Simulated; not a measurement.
Geometry optimisation, RKS PBE/def2-SVP.

The input (input.yaml):

```yaml
crystal:
  periodic: [false, false, false]
  atoms:
    - { symbol: C, position_ang: [-0.245, -0.9683, 1.0554] }
    - { symbol: C, position_ang: [0.0996, 0.1897, 0.0841] }
    - { symbol: C, position_ang: [0.9595, -0.3276, -1.0505] }
    - { symbol: O, position_ang: [0.911, 1.1843, 0.81] }
    - { symbol: C, position_ang: [-1.1595, 0.7989, -0.5292] }
    - { symbol: O, position_ang: [-1.5652, 1.9416, -0.2033] }
    - { symbol: H, position_ang: [0.6169, -1.3677, 1.5172] }
    - { symbol: H, position_ang: [-0.819, -1.696, 0.5293] }
    - { symbol: H, position_ang: [-0.9133, -0.5161, 1.8985] }
    - { symbol: H, position_ang: [1.2799, 0.4852, -1.691] }
    - { symbol: H, position_ang: [0.4786, -1.0996, -1.6085] }
    - { symbol: H, position_ang: [1.9427, -0.7388, -0.6209] }
    - { symbol: H, position_ang: [-1.48892, 2.7828, 0.3131] }
    - { symbol: H, position_ang: [-1.7484, 0.1831, -1.2013] }
basis:
  gaussian: { orbitals: def2-SVP }
hamiltonian:
  xc: pbe
relax:
  f_tol: 0.02
  max_steps: 50
```

Command:

```bash
$ dft run input.yaml --threads 2 --pin off --max-ram 3072MiB --backend cpu --events-out ev --progress --plain --runs-dir out
```

Problem. Where does it end, and by what steps?

Solution. The run converged. After 15 steps the energy has fallen by 4.310 eV; H13 moved furthest, 1.57 Å. Parted: O6–H13. Joined: O4–H13.

| step | energy less start (eV) | largest force component (eV/Å) | accepted |
| --- | --- | --- | --- |
| 0 | 0.0000 | 3.691 | yes |
| 1 | -0.9105 | 3.023 | yes |
| 2 | -1.6657 | 1.891 | yes |
| 3 | -2.0991 | 1.555 | yes |
| 4 | -2.4149 | 0.745 | yes |
| 5 | -2.7367 | 1.159 | yes |
| 6 | -3.1576 | 2.141 | yes |
| 7 | -3.6563 | 2.252 | yes |
| 8 | -4.0782 | 1.714 | yes |
| 9 | -4.0293 | 2.712 | no |
| 10 | -4.2437 | 0.747 | yes |
| 11 | -4.2938 | 0.614 | yes |
| 12 | -4.3030 | 0.188 | yes |
| 13 | -4.3093 | 0.064 | yes |
| 14 | -4.3103 | 0.027 | yes |
| 15 | -4.3105 | 0.014 | yes |

```xyz
14
Properties=species:S:1:pos:R:3
C -0.343 -0.872 1.056
C -0.025 0.276 0.076
C 0.933 -0.195 -1.039
O 0.533 1.369 0.768
C -1.331 0.730 -0.572
O -1.741 1.871 -0.448
H 0.600 -1.208 1.531
H -0.809 -1.742 0.549
H -1.020 -0.514 1.856
H 1.156 0.642 -1.730
H 0.518 -1.045 -1.619
H 1.886 -0.520 -0.576
H -0.111 2.102 0.619
H -1.898 -0.042 -1.169
```

Run time: 41 s on 2 threads of Arm Neoverse V2, on a shared host, peak memory 0.16 GiB.
